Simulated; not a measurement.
Rock-salt RbCl, treated with r²SCAN (plane waves, PAW).

Settings: plane-wave cutoff 500 eV, 4×6×1 k mesh (along the axes of the cell as run), gaussian smearing 0.02 eV, scalar-relativistic PAW data made under PBE.

**Question.** Give the computed surface energy of the (110) face and ionisation potential of the slab.

**Answer.** 
* **surface energy of the (110) face**: 0.26 J/m²
* **ionisation potential of the slab**: 5.90 eV

The slab of 16 atoms is relaxed and unreconstructed.

The computed numbers hold no vibrational or temperature effects.

It cost very roughly 13 core-minutes of CPU time.
